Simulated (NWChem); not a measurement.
# C4H11N (tert-butylamine) at 3 levels

Wanted: a comparison of 3 runs (PBE/6-311G**, B3LYP/6-31G*, B3LYP/def2-SVPD) of C4H11N (tert-butylamine). 

Program for the calculation: NWChem 7.3.0.

## Step 1: Starting point

C4H11N: 16 atoms, total charge 0, spin state singlet. As SMILES, `CC(C)(C)N`. The coordinates come from a PBE0-D4/def2-TZVP relaxation. This is one conformer, not always the lowest.

Bond lengths: C1–C2 1.523 Å, C2–C3 1.523 Å, C2–C4 1.530 Å, C2–N5 1.464 Å, C1–H6 1.092 Å, C1–H7 1.094 Å, C1–H8 1.092 Å, C3–H9 1.094 Å, C3–H10 1.092 Å, C3–H11 1.092 Å, C4–H12 1.094 Å, C4–H13 1.094 Å, C4–H14 1.094 Å, N5–H15 1.014 Å, N5–H16 1.014 Å. Some angles: C1–C2–C3 110.0°, C1–C2–C4 109.8°, C1–C2–N5 107.4°, C3–C2–C4 109.8°, C3–C2–N5 107.4°, C4–C2–N5 112.4°, C2–C1–H6 110.3°, C2–C1–H7 110.8°, C2–C1–H8 111.0°, C2–C3–H9 110.8°.

## Step 2: Energy and forces at PBE/6-311G(d,p) (run 1)

File a.nw:

```
start a
title "C4H11N"
memory total 2200 mb

geometry units angstroms noautosym nocenter noautoz
C    -0.239600    0.658600   -1.338700
C    -0.060500    0.097800    0.065900
C     1.355300    0.368900    0.557100
C    -0.325800   -1.408700    0.058800
N    -0.977400    0.822100    0.947900
H    -0.050800    1.733700   -1.344200
H    -1.260100    0.490800   -1.696400
H     0.443500    0.177300   -2.042300
H     1.492100   -0.009500    1.574800
H     1.554700    1.442100    0.564700
H     2.092300   -0.121800   -0.082800
H    -0.212700   -1.824800    1.064200
H     0.365500   -1.938200   -0.603300
H    -1.344000   -1.619200   -0.281400
H    -0.896300    0.471000    1.896000
H    -1.936300    0.660000    0.659900
end

basis spherical bse
C library 6-311G**
N library 6-311G**
H library 6-311G**
end

dft
xc xpbe96 cpbe96
grid fine
convergence energy 1e-08
iterations 100
mulliken
print low
end

task dft gradient
```

Run with:

```sh
$ nwchem a.nw > a.out
```

The log of the run:

```text
[...]
 d= 0,ls=0.0,diis     1   -213.4961244967 -4.14D+02  4.88D-03  8.45D-01    11.5
[...]
 d= 0,ls=0.0,diis    10   -213.5609435680 -1.12D-09  7.98D-08  3.59D-10    99.9
         Total DFT energy =     -213.560943568045
      One electron energy =     -684.342581041600
           Coulomb energy =      302.687309689779
    Exchange-Corr. energy =      -32.502061900020
 Nuclear repulsion energy =      200.596389683796
[...]
      Total Density - Mulliken Population Analysis
     ---------------------------------------------
    Atom       Charge   Shell Charges
 -----------   ------   -------------------------------------------------------
    1 C    6     6.26   1.10  0.88  0.65  0.75  1.54  0.45  0.84  0.04
    2 C    6     6.20   1.10  0.88  0.62  0.74  1.50  0.51  0.73  0.11
    3 C    6     6.26   1.10  0.88  0.65  0.75  1.54  0.45  0.84  0.04
    4 C    6     6.26   1.10  0.88  0.65  0.76  1.53  0.45  0.85  0.04
    5 N    7     7.40   1.10  0.89  0.80  0.87  1.76  0.68  1.27  0.02
    6 H    1     0.87   0.28  0.45  0.13  0.02
    7 H    1     0.89   0.28  0.46  0.13  0.02
    8 H    1     0.89   0.28  0.46  0.13  0.02
    9 H    1     0.89   0.28  0.46  0.13  0.02
   10 H    1     0.87   0.28  0.45  0.13  0.02
[...]
                         DFT ENERGY GRADIENTS
    atom               coordinates                        gradient
                 x          y          z           x          y          z
   1 C      -0.452778   1.244574  -2.529776   -0.000104  -0.000835   0.001976
   2 C      -0.114328   0.184815   0.124533    0.000276   0.001252   0.000021
   3 C       2.561146   0.697120   1.052766   -0.002114  -0.000475  -0.000378
   4 C      -0.615673  -2.662057   0.111116   -0.000123   0.002256   0.000449
   5 N      -1.847018   1.553544   1.791271   -0.001827  -0.011117  -0.000196
   6 H      -0.095998   3.276218  -2.540170   -0.000706  -0.005425   0.000111
   7 H      -2.381244   0.927478  -3.205731    0.005164   0.000727   0.002055
   8 H       0.838093   0.335048  -3.859387   -0.003309   0.002268   0.003897
   9 H       2.819660  -0.017952   2.975940   -0.000954   0.001831  -0.005187
  10 H       2.937957   2.725174   1.067128   -0.001029  -0.005348  -0.000288
  11 H       3.953874  -0.230169  -0.156469   -0.004032   0.002396   0.002993
[...]
```

Wall time 2.1 min (1 thread of Intel Xeon Platinum 8223CL at 3.00GHz (Skylake/Cascade Lake), shared host); peak memory 0.13 GiB.

## Step 3: Energy and gradient at B3LYP/6-31G(d) (spherical functions) (run 2)

File run.py:

```python
from ase import Atoms
from ase.calculators.nwchem import NWChem

molecule = Atoms(['C', 'C', 'C', 'C', 'N', 'H', 'H', 'H', 'H', 'H', 'H', 'H', 'H', 'H', 'H', 'H'], positions=[
    [-0.239600, 0.658600, -1.338700],
    [-0.060500, 0.097800, 0.065900],
    [1.355300, 0.368900, 0.557100],
    [-0.325800, -1.408700, 0.058800],
    [-0.977400, 0.822100, 0.947900],
    [-0.050800, 1.733700, -1.344200],
    [-1.260100, 0.490800, -1.696400],
    [0.443500, 0.177300, -2.042300],
    [1.492100, -0.009500, 1.574800],
    [1.554700, 1.442100, 0.564700],
    [2.092300, -0.121800, -0.082800],
    [-0.212700, -1.824800, 1.064200],
    [0.365500, -1.938200, -0.603300],
    [-1.344000, -1.619200, -0.281400],
    [-0.896300, 0.471000, 1.896000],
    [-1.936300, 0.660000, 0.659900],
])

calc = NWChem(
    label='c4h11n',
    theory='dft',
    memory='2200 mb',
    basis='6-31G*',
    basispar='spherical bse',
    dft={'xc': 'b3lyp', 'mult': '1', 'grid': 'fine', 'convergence': 'energy 1e-08', 'iterations': '100', 'mulliken': None},
)
molecule.calc = calc

forces = molecule.get_forces()
e = molecule.get_potential_energy()
print(f"E = {e:.6f} eV")
print("forces (eV/A):")
for s, f in zip(molecule.symbols, forces):
    print(f"{s:2s} {f[0]:10.5f} {f[1]:10.5f} {f[2]:10.5f}")
print("dipole (e A):", molecule.get_dipole_moment().round(4))
```

Run with:

```sh
$ export ASE_NWCHEM_COMMAND="nwchem PREFIX.nwi > PREFIX.nwo"
$ python run.py
```

The log of the run:

```text
E = -5817.755266 eV
forces (eV/A):
C    -0.02252    0.11395   -0.21551
C    -0.00956   -0.06309   -0.00499
C     0.22507    0.06932    0.07688
C    -0.03435   -0.22507   -0.00555
N    -0.02391    0.42418    0.08680
H     0.00643    0.11354   -0.02890
H    -0.11169   -0.00514   -0.07112
H     0.06582   -0.03959   -0.10104
H     0.04834   -0.03378    0.11750
H     0.04535    0.10552    0.01820
H     0.10310   -0.04633   -0.05425
H     0.00489   -0.08032    0.10511
H     0.05934   -0.09811   -0.06500
H    -0.11292   -0.05888   -0.03507
H    -0.00946   -0.10809    0.22199
H    -0.23382   -0.06798   -0.04510
dipole (e A): [-0.0723 -0.2427  0.0237]
```

The calculator wrote c4h11n.nwi:

```
title "c4h11n"

permanent_dir c4h11n

scratch_dir c4h11n

start c4h11n

geometry units angstrom nocenter noautosym noautoz
  C  -2.3960000000000001e-01 6.5859999999999996e-01 -1.3387000000000000e+00
  C  -6.0499999999999998e-02 9.7799999999999998e-02 6.5900000000000000e-02
  C  1.3552999999999999e+00 3.6890000000000001e-01 5.5710000000000004e-01
  C  -3.2579999999999998e-01 -1.4087000000000001e+00 5.8799999999999998e-02
  N  -9.7740000000000005e-01 8.2210000000000005e-01 9.4789999999999996e-01
  H  -5.0799999999999998e-02 1.7337000000000000e+00 -1.3442000000000001e+00
  H  -1.2601000000000000e+00 4.9080000000000001e-01 -1.6963999999999999e+00
  H  4.4350000000000001e-01 1.7730000000000001e-01 -2.0423000000000000e+00
  H  1.4921000000000000e+00 -9.4999999999999998e-03 1.5748000000000000e+00
  H  1.5547000000000000e+00 1.4420999999999999e+00 5.6469999999999998e-01
  H  2.0922999999999998e+00 -1.2180000000000001e-01 -8.2799999999999999e-02
  H  -2.1270000000000000e-01 -1.8248000000000000e+00 1.0642000000000000e+00
  H  3.6549999999999999e-01 -1.9381999999999999e+00 -6.0329999999999995e-01
  H  -1.3440000000000001e+00 -1.6192000000000000e+00 -2.8139999999999998e-01
  H  -8.9629999999999999e-01 4.7099999999999997e-01 1.8959999999999999e+00
  H  -1.9362999999999999e+00 6.6000000000000003e-01 6.5990000000000004e-01
end

memory 2200 mb

basis spherical bse noprint
   * library 6-31G*
end

dft
  xc b3lyp
  mult 1
  grid fine
  convergence energy 1e-08
  iterations 100
  mulliken
end

task dft gradient
```

c4h11n.nwo:

```text
Northwest Computational Chemistry Package (NWChem) 7.3.0
             --------------------------------------------------------

           Job information
           ---------------

    nwchem branch   = 7.3.0
    use scalapack   = T
    input           = c4h11n.nwi
    prefix          = c4h11n.
    data base       = c4h11n/c4h11n.db
    status          = startup
    nproc           =        1

           Memory information
           ------------------

    heap     =     72089598 doubles =      550.0 Mbytes
    stack    =     72089595 doubles =      550.0 Mbytes
    global   =    144179200 doubles =     1100.0 Mbytes (distinct from heap & stack)
    total    =    288358393 doubles =     2200.0 Mbytes
    verify   = yes
    hardfail = no

[... 120 lines left out ...]
  convergence criterion.
[... 40 lines left out ...]
          Spatial weights used:  Erf1
[... 31 lines left out ...]
 Total energy =    -213.972204
[... 57 lines left out ...]
         Total DFT energy =     -213.798564361450
[... 3 lines left out ...]
 Nuclear repulsion energy =      200.596389683796
[... 715 lines left out ...]
          Convergence on gradient requested:  5.00D-04
[... 27 lines left out ...]
          total energy or number of iterations.
[... 26 lines left out ...]
                         DFT ENERGY GRADIENTS

    atom               coordinates                        gradient
                 x          y          z           x          y          z
   1 C      -0.452778   1.244574  -2.529776    0.000438  -0.002216   0.004191
   2 C      -0.114328   0.184815   0.124533    0.000186   0.001227   0.000097
   3 C       2.561146   0.697120   1.052766   -0.004377  -0.001348  -0.001495
[... 12 lines of this table left out ...]
  16 H      -3.659076   1.247219   1.247030    0.004547   0.001322   0.000877

                 ----------------------------------------
                 |  Time  |  1-e(secs)   |  2-e(secs)   |
                 ----------------------------------------
                 |  CPU   |       0.02   |       3.85   |
                 ----------------------------------------
                 |  WALL  |       0.02   |       3.85   |
                 ----------------------------------------

 Task  times  cpu:       42.9s     wall:       42.9s
 Total times  cpu:       43.0s     wall:       43.0s
```

It took 44 s on 1 thread of Intel Xeon Platinum 8223CL at 3.00GHz (Skylake/Cascade Lake), shared host; peak memory 0.12 GiB.

## Step 4: Energy and gradient at B3LYP/def2-SVPD (run 3)

File mol.nw:

```
start mol
title "C4H11N"
memory total 2200 mb
charge 0
geometry noautosym nocenter noautoz
  C     -0.239600     0.658600    -1.338700
  C     -0.060500     0.097800     0.065900
  C      1.355300     0.368900     0.557100
  C     -0.325800    -1.408700     0.058800
  N     -0.977400     0.822100     0.947900
  H     -0.050800     1.733700    -1.344200
  H     -1.260100     0.490800    -1.696400
  H      0.443500     0.177300    -2.042300
  H      1.492100    -0.009500     1.574800
  H      1.554700     1.442100     0.564700
  H      2.092300    -0.121800    -0.082800
  H     -0.212700    -1.824800     1.064200
  H      0.365500    -1.938200    -0.603300
  H     -1.344000    -1.619200    -0.281400
  H     -0.896300     0.471000     1.896000
  H     -1.936300     0.660000     0.659900
end
basis spherical bse
  * library def2-SVPD
end
dft
  xc b3lyp
  grid fine
  convergence energy 1e-08
  iterations 100
  mulliken
end
task dft gradient
```

Run with:

```sh
$ nwchem mol.nw > mol.out
```

The log of the run:

```text
[...]
          Wavefunction type:  closed shell.
          No. of atoms     :    16
          No. of electrons :    42
[...]
          Charge           :     0
          Spin multiplicity:     1
[...]
          AO basis - number of functions:   188
[...]
              XC Information
              --------------
                         B3LYP Method XC Potential
                     Hartree-Fock (Exact) Exchange  0.200
                        Slater Exchange Functional  0.800 local
                    Becke 1988 Exchange Functional  0.720 non-local
              Lee-Yang-Parr Correlation Functional  0.810
                  VWN I RPA Correlation Functional  0.190 local
[...]
 d= 0,ls=0.0,diis     1   -213.6068174456 -4.14D+02  2.97D-02  5.35D-01    17.2
[...]
 d= 0,ls=0.0,diis     8   -213.6706335108  5.13D-09  5.10D-06  2.14D-07   126.6
         Total DFT energy =     -213.670633510809
      One electron energy =     -683.764465958933
           Coulomb energy =      302.228935957200
    Exchange-Corr. energy =      -32.731493192872
 Nuclear repulsion energy =      200.596389683796
[...]
  wavefunction    = closed shell
                         DFT ENERGY GRADIENTS
    atom               coordinates                        gradient
                 x          y          z           x          y          z
   1 C      -0.452778   1.244574  -2.529776    0.000496  -0.001307   0.002616
   2 C      -0.114328   0.184815   0.124533   -0.001977  -0.000275   0.001686
   3 C       2.561146   0.697120   1.052766   -0.002699  -0.000733  -0.001147
   4 C      -0.615673  -2.662057   0.111116    0.001421   0.002460  -0.000818
   5 N      -1.847018   1.553544   1.791271    0.002086  -0.001172  -0.001969
   6 H      -0.095998   3.276218  -2.540170   -0.000627  -0.004273   0.000460
   7 H      -2.381244   0.927478  -3.205731    0.003926   0.000476   0.001795
   8 H       0.838093   0.335048  -3.859387   -0.002614   0.001746   0.003132
   9 H       2.819660  -0.017952   2.975940   -0.000965   0.001356  -0.003987
  10 H       2.937957   2.725174   1.067128   -0.001181  -0.004153  -0.000216
  11 H       3.953874  -0.230169  -0.156469   -0.003237   0.001857   0.002343
[...]
```

Wall time 2.9 min (1 thread of Intel Xeon Platinum 8223CL at 3.00GHz (Skylake/Cascade Lake), shared host); peak memory 0.14 GiB.

## Step 5: All runs side by side

```
run                               level  energy (Eh)  largest force (eV/Å)  wall time
  1                        PBE/6-311G**  -213.560944                 0.579    2.1 min
  2  B3LYP/6-31G* (spherical functions)  -213.798564                 0.434       44 s
  3                     B3LYP/def2-SVPD  -213.670634                 0.228    2.9 min
```

## Step 6: Results

| quantity | value |
| --- | --- |
| run 3: total energy | -213.67063 Eh |
| run 3: dipole moment | 1.22 D |
| run 3: HOMO energy | -6.66 eV |
| run 3: LUMO energy | 0.25 eV |
| run 3: HOMO–LUMO gap | 6.91 eV |
| run 3: largest force on an atom | 0.228 eV/Å |

In words: Totals of different functionals can't be ranked against each other. All runs together took 5.7 min, the longest 2.9 min.
